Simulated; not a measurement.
# C2H5FO: the cost of one run

Method: PBE0-D4 structure, single points in def2-TZVPPD; program: unnamed code, Gaussian basis.

Levels: PBE-D4, revPBE-D4, BLYP-D4, r2SCAN-D4, B97M-V, PBE0-D4, B3LYP-D4, HSE06-D4, wB97X-V, wB97M-V, B2PLYP, Hartree-Fock, MP2, CCSD, CCSD(T). The reference is CCSD(T) extrapolated to the basis limit.

Cores are frozen in the correlated methods. B3LYP uses VWN-RPA correlation. B2PLYP carries no dispersion term here.

176 further runs of the same task are left out: 176 set aside as unsound or not needed. Runs told in other sessions of the task aren't counted.

## 1. The system as given

The pair, from a GFN2-xTB docking trial: 9 atoms, charge 0, spin multiplicity 1.

Atoms are counted from 1 here; the program's logs count them from 0.

Bond lengths: C1–O2 1.194 Å, C1–H3 1.102 Å, C1–H4 1.106 Å, C5–F6 1.366 Å, C5–H7 1.091 Å, C5–H8 1.089 Å, C5–H9 1.090 Å. Angles: O2–C1–H3 122.8°, O2–C1–H4 122.7°, H3–C1–H4 114.5°, F6–C5–H7 107.6°, F6–C5–H8 108.1°, F6–C5–H9 108.0°, H7–C5–H8 111.1°, H7–C5–H9 110.8°, H8–C5–H9 111.1°.

Geometry (Å):

```xyz
9

C    -0.03430    0.00840   -1.92510
O    -0.83570    0.74700   -1.43710
H     0.80720    0.36340   -2.54120
H    -0.07660   -1.08860   -1.79420
C    -0.03740   -0.00410    1.57050
F     1.18900   -0.01020    0.96810
H    -0.29980   -1.03970    1.79410
H    -0.75150    0.44090    0.87870
H     0.03900    0.58290    2.48620
```

Atoms 1 to 4 are fragment A (CH₂O), the rest fragment B (CH₃F).

## 2. A first relaxation in a small basis

The input, pre/in.yaml:

```yaml
crystal:
  periodic: [false, false, false]
  atoms:
    - {symbol: C, position_ang: [-0.034300, 0.008400, -1.925100]}
    - {symbol: O, position_ang: [-0.835700, 0.747000, -1.437100]}
    - {symbol: H, position_ang: [0.807200, 0.363400, -2.541200]}
    - {symbol: H, position_ang: [-0.076600, -1.088600, -1.794200]}
    - {symbol: C, position_ang: [-0.037400, -0.004100, 1.570500]}
    - {symbol: F, position_ang: [1.189000, -0.010200, 0.968100]}
    - {symbol: H, position_ang: [-0.299800, -1.039700, 1.794100]}
    - {symbol: H, position_ang: [-0.751500, 0.440900, 0.878700]}
    - {symbol: H, position_ang: [0.039000, 0.582900, 2.486200]}
basis:
  gaussian: {orbitals: def2-SVP}
hamiltonian: {xc: pbe, dispersion: d4}
relax: {f_tol: 0.03, max_steps: 250}
```

The run is started by

```console
dft run in.yaml --threads 4 --pin off --events-out ev --progress --plain --max-ram 9574MiB
```

**Question.** How long does this run take on 4 threads of Arm Neoverse V1, shared host?

About 14 s.
